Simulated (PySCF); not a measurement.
PySCF input (PW6B95/def2-TZVPD):

```python
from pyscf import gto, scf, dft

mol = gto.M(
    atom='''
    F    -0.02225252    1.11779558   -0.29098290
    O     0.18529947   -0.00260891    0.50398691
    F    -0.07464433   -1.11750055   -0.28329124
    H    -0.61032413    0.01821598    1.13657204
    ''',
    basis='def2-tzvpd',
    charge=1,
    spin=0,
    verbose=4,
)

mf = dft.RKS(mol, xc='pw6b95').density_fit(auxbasis='def2-universal-jkfit')
mf.grids.level = 3
mf.conv_tol = 1e-9
mf.max_cycle = 100
mf.max_memory = 1500
mf.kernel()
if not mf.converged:
    mf = mf.newton()
    mf.kernel(mf.make_rdm1())
mf.analyze()
```

End of the output:

```
Extra cycle  E= -275.246849690102  delta_E= -8.82e-11  |g|= 1.01e-05  |ddm|= 2.15e-05
converged SCF energy = -275.246849690102
**** SCF Summaries ****
Total Energy =                        -275.246849690101726
Nuclear Repulsion Energy =              83.205481229303459
One-electron Energy =                 -538.128583518293453
Two-electron Energy =                  179.676252598888254
Two-electron Coulomb Energy =          209.308714903846464
DFT Exchange-Correlation Energy =      -29.632462304958210
HOMO-LUMO gap [eV] =                     8.682621943166788
**** MO energy ****
MO #1   energy= -25.3039359764059  occ= 2
MO #2   energy= -25.3039267934927  occ= 2
MO #3   energy= -19.9390497528255  occ= 2
MO #4   energy= -1.75480628349581  occ= 2
MO #5   energy= -1.61296210261842  occ= 2
MO #6   energy= -1.38744144549152  occ= 2
MO #7   energy= -1.03708293120409  occ= 2
MO #8   energy= -0.998264936101271 occ= 2
MO #9   energy= -0.94928374977392  occ= 2
MO #10  energy= -0.81829153941911  occ= 2
MO #11  energy= -0.81598415149364  occ= 2
MO #12  energy= -0.797335924591918 occ= 2
MO #13  energy= -0.756459990782755 occ= 2
MO #14  energy= -0.437379517013974 occ= 0
MO #15  energy= -0.400860060464131 occ= 0
MO #16  energy= -0.275561394300212 occ= 0
MO #17  energy= -0.126033216534629 occ= 0
MO #18  energy= -0.116865376528732 occ= 0
MO #19  energy= -0.115393589236402 occ= 0
MO #20  energy= -0.0756552151290276 occ= 0
MO #21  energy= -0.0453920443490854 occ= 0
MO #22  energy= -0.0432674072646237 occ= 0
MO #23  energy= -0.0334054309850999 occ= 0
MO #24  energy= -0.0320972003199342 occ= 0
MO #25  energy= 0.0116304393901011 occ= 0
MO #26  energy= 0.0393376931155724 occ= 0
MO #27  energy= 0.0533147960574477 occ= 0
MO #28  energy= 0.0682576568407225 occ= 0
MO #29  energy= 0.0794322564948135 occ= 0
MO #30  energy= 0.122597140761297  occ= 0
MO #31  energy= 0.124220180374533  occ= 0
MO #32  energy= 0.170352574087807  occ= 0
MO #33  energy= 0.204622556425013  occ= 0
MO #34  energy= 0.205287696620172  occ= 0
MO #35  energy= 0.243089953749214  occ= 0
MO #36  energy= 0.271594337695268  occ= 0
MO #37  energy= 0.280163289760974  occ= 0
MO #38  energy= 0.303299929105622  occ= 0
MO #39  energy= 0.312185923966698  occ= 0
MO #40  energy= 0.322242537251795  occ= 0
MO #41  energy= 0.389543134068968  occ= 0
MO #42  energy= 0.399029260039494  occ= 0
MO #43  energy= 0.414411304464376  occ= 0
MO #44  energy= 0.429913955801588  occ= 0
MO #45  energy= 0.439415299626496  occ= 0
MO #46  energy= 0.449982865457773  occ= 0
MO #47  energy= 0.450315277175925  occ= 0
MO #48  energy= 0.507773549890423  occ= 0
MO #49  energy= 0.625805621920573  occ= 0
MO #50  energy= 0.630553990845628  occ= 0
MO #51  energy= 0.659354246273507  occ= 0
MO #52  energy= 0.729550402917197  occ= 0
MO #53  energy= 0.753109274958872  occ= 0
MO #54  energy= 0.796340577127597  occ= 0
MO #55  energy= 0.814938565912378  occ= 0
MO #56  energy= 0.879834492891447  occ= 0
MO #57  energy= 0.910355726294326  occ= 0
MO #58  energy= 1.08954717449512   occ= 0
MO #59  energy= 1.16600490020716   occ= 0
MO #60  energy= 1.21519394077489   occ= 0
MO #61  energy= 1.23091890836078   occ= 0
MO #62  energy= 1.30115374177833   occ= 0
MO #63  energy= 1.53549953067052   occ= 0
MO #64  energy= 1.54806379909435   occ= 0
MO #65  energy= 1.69071214482661   occ= 0
MO #66  energy= 1.72638443161277   occ= 0
MO #67  energy= 1.88899342860134   occ= 0
MO #68  energy= 1.91005288573294   occ= 0
MO #69  energy= 1.91398305695768   occ= 0
MO #70  energy= 1.93174899088042   occ= 0
MO #71  energy= 1.95899430750363   occ= 0
MO #72  energy= 2.08270133542036   occ= 0
MO #73  energy= 2.17115401832921   occ= 0
MO #74  energy= 2.25329873010433   occ= 0
MO #75  energy= 2.25991829021863   occ= 0
MO #76  energy= 2.33392647174441   occ= 0
MO #77  energy= 2.35192525312375   occ= 0
MO #78  energy= 2.47601293142852   occ= 0
MO #79  energy= 2.66958394073295   occ= 0
MO #80  energy= 2.87269718267625   occ= 0
MO #81  energy= 2.90420348862769   occ= 0
MO #82  energy= 3.11988594702812   occ= 0
MO #83  energy= 3.13019837122451   occ= 0
MO #84  energy= 3.13943134644148   occ= 0
MO #85  energy= 3.29530323397325   occ= 0
MO #86  energy= 3.47400468429426   occ= 0
MO #87  energy= 3.70242573750843   occ= 0
MO #88  energy= 3.78194921505548   occ= 0
MO #89  energy= 4.03805577689667   occ= 0
MO #90  energy= 4.15112269837643   occ= 0
MO #91  energy= 4.62298065494357   occ= 0
MO #92  energy= 4.72655132372033   occ= 0
MO #93  energy= 4.7755493914509    occ= 0
MO #94  energy= 4.84503550916797   occ= 0
MO #95  energy= 5.30339176573309   occ= 0
MO #96  energy= 5.30878071744607   occ= 0
MO #97  energy= 5.66047089787389   occ= 0
MO #98  energy= 5.9152262493771    occ= 0
MO #99  energy= 5.93380632031865   occ= 0
MO #100 energy= 5.99769335739132   occ= 0
MO #101 energy= 6.32051731036188   occ= 0
MO #102 energy= 6.35220657104618   occ= 0
MO #103 energy= 6.51685377502675   occ= 0
MO #104 energy= 6.52122901223917   occ= 0
MO #105 energy= 6.52171368069894   occ= 0
MO #106 energy= 6.52290942337451   occ= 0
MO #107 energy= 6.52836129187809   occ= 0
MO #108 energy= 6.5861737365153    occ= 0
MO #109 energy= 6.58921905185655   occ= 0
MO #110 energy= 6.71303747732215   occ= 0
MO #111 energy= 6.96189931689604   occ= 0
MO #112 energy= 6.99732642969508   occ= 0
MO #113 energy= 7.0871279447798    occ= 0
MO #114 energy= 7.09006220396066   occ= 0
MO #115 energy= 7.68489297383442   occ= 0
MO #116 energy= 7.74354265116394   occ= 0
MO #117 energy= 8.07779343430407   occ= 0
MO #118 energy= 8.08413139777291   occ= 0
MO #119 energy= 8.09584599403192   occ= 0
MO #120 energy= 8.11081266929069   occ= 0
MO #121 energy= 8.27179708423206   occ= 0
MO #122 energy= 8.33500822211237   occ= 0
MO #123 energy= 8.36428493479064   occ= 0
MO #124 energy= 8.46531160665062   occ= 0
MO #125 energy= 9.22460268678523   occ= 0
MO #126 energy= 9.26938990362939   occ= 0
MO #127 energy= 43.3979958756615   occ= 0
MO #128 energy= 57.0505893850331   occ= 0
MO #129 energy= 57.1015452680646   occ= 0
 ** Mulliken pop on meta-lowdin orthogonal AOs  **
 ** Mulliken pop  **
pop of  0 F 1s            1.99998
pop of  0 F 2s            1.93691
pop of  0 F 3s            0.00343
pop of  0 F 4s            0.00031
pop of  0 F 5s            0.00020
pop of  0 F 6s            0.00023
pop of  0 F 2px           1.96891
pop of  0 F 2py           1.33166
pop of  0 F 2pz           1.66035
pop of  0 F 3px           0.00463
pop of  0 F 3py           0.00361
pop of  0 F 3pz           0.00383
pop of  0 F 4px           0.00060
pop of  0 F 4py           0.00025
pop of  0 F 4pz           0.00056
pop of  0 F 5px           0.00026
pop of  0 F 5py           0.00040
pop of  0 F 5pz           0.00046
pop of  0 F 3dxy          0.00117
pop of  0 F 3dyz          0.00258
pop of  0 F 3dz^2         0.00140
pop of  0 F 3dxz          0.00067
pop of  0 F 3dx2-y2       0.00171
pop of  0 F 4dxy          0.00039
pop of  0 F 4dyz          0.00061
pop of  0 F 4dz^2         0.00060
pop of  0 F 4dxz          0.00020
pop of  0 F 4dx2-y2       0.00049
pop of  0 F 5dxy          0.00030
pop of  0 F 5dyz          0.00030
pop of  0 F 5dz^2         0.00043
pop of  0 F 5dxz          0.00012
pop of  0 F 5dx2-y2       0.00018
pop of  0 F 4f-3          0.00006
pop of  0 F 4f-2          0.00006
pop of  0 F 4f-1          0.00009
pop of  0 F 4f+0          0.00005
pop of  0 F 4f+1          0.00001
pop of  0 F 4f+2          0.00012
pop of  0 F 4f+3          0.00005
pop of  1 O 1s            1.99997
pop of  1 O 2s            1.66560
pop of  1 O 3s            0.00397
pop of  1 O 4s            0.00064
pop of  1 O 5s            0.00025
pop of  1 O 6s            0.00018
pop of  1 O 2px           1.73483
pop of  1 O 2py           0.97553
pop of  1 O 2pz           1.20229
pop of  1 O 3px           0.00643
pop of  1 O 3py           0.00746
pop of  1 O 3pz           0.00861
pop of  1 O 4px           0.00097
pop of  1 O 4py           0.00062
pop of  1 O 4pz           0.00053
pop of  1 O 5px           0.00009
pop of  1 O 5py           0.00082
pop of  1 O 5pz           0.00040
pop of  1 O 3dxy          0.00352
pop of  1 O 3dyz          0.00314
pop of  1 O 3dz^2         0.00260
pop of  1 O 3dxz          0.00550
pop of  1 O 3dx2-y2       0.00496
pop of  1 O 4dxy          0.00020
pop of  1 O 4dyz          0.00009
pop of  1 O 4dz^2         0.00018
pop of  1 O 4dxz          0.00023
pop of  1 O 4dx2-y2       0.00024
pop of  1 O 5dxy          0.00053
pop of  1 O 5dyz          0.00017
pop of  1 O 5dz^2         0.00065
pop of  1 O 5dxz          0.00038
pop of  1 O 5dx2-y2       0.00038
pop of  1 O 4f-3          0.00013
pop of  1 O 4f-2          0.00008
pop of  1 O 4f-1          0.00014
pop of  1 O 4f+0          0.00007
pop of  1 O 4f+1          0.00015
pop of  1 O 4f+2          0.00072
pop of  1 O 4f+3          0.00008
pop of  2 F 1s            1.99998
pop of  2 F 2s            1.93691
pop of  2 F 3s            0.00343
pop of  2 F 4s            0.00031
pop of  2 F 5s            0.00020
pop of  2 F 6s            0.00023
pop of  2 F 2px           1.95748
pop of  2 F 2py           1.33737
pop of  2 F 2pz           1.66607
pop of  2 F 3px           0.00468
pop of  2 F 3py           0.00356
pop of  2 F 3pz           0.00384
pop of  2 F 4px           0.00060
pop of  2 F 4py           0.00024
pop of  2 F 4pz           0.00056
pop of  2 F 5px           0.00026
pop of  2 F 5py           0.00040
pop of  2 F 5pz           0.00045
pop of  2 F 3dxy          0.00121
pop of  2 F 3dyz          0.00256
pop of  2 F 3dz^2         0.00139
pop of  2 F 3dxz          0.00067
pop of  2 F 3dx2-y2       0.00170
pop of  2 F 4dxy          0.00039
pop of  2 F 4dyz          0.00061
pop of  2 F 4dz^2         0.00059
pop of  2 F 4dxz          0.00019
pop of  2 F 4dx2-y2       0.00050
pop of  2 F 5dxy          0.00031
pop of  2 F 5dyz          0.00030
pop of  2 F 5dz^2         0.00043
pop of  2 F 5dxz          0.00012
pop of  2 F 5dx2-y2       0.00018
pop of  2 F 4f-3          0.00006
pop of  2 F 4f-2          0.00006
pop of  2 F 4f-1          0.00009
pop of  2 F 4f+0          0.00005
pop of  2 F 4f+1          0.00001
pop of  2 F 4f+2          0.00012
pop of  2 F 4f+3          0.00005
pop of  3 H 1s            0.48275
pop of  3 H 2s            0.01048
pop of  3 H 3s            0.00858
pop of  3 H 2px           0.00088
pop of  3 H 2py           0.00079
pop of  3 H 2pz           0.00183
pop of  3 H 3px           0.00132
pop of  3 H 3py           0.00217
pop of  3 H 3pz           0.00156
 ** Mulliken atomic charges  **
charge of    0F =      0.07185
charge of    1O =      0.36668
charge of    2F =      0.07185
charge of    3H =      0.48962

WARN: System has nonzero charge 1; the dipole moment is origin-dependent.
Location of origin: [0. 0. 0.]

Dipole moment(X, Y, Z, Debye): -1.31250,  0.03993,  2.65824
```

It need not be the lowest isomer of its formula.
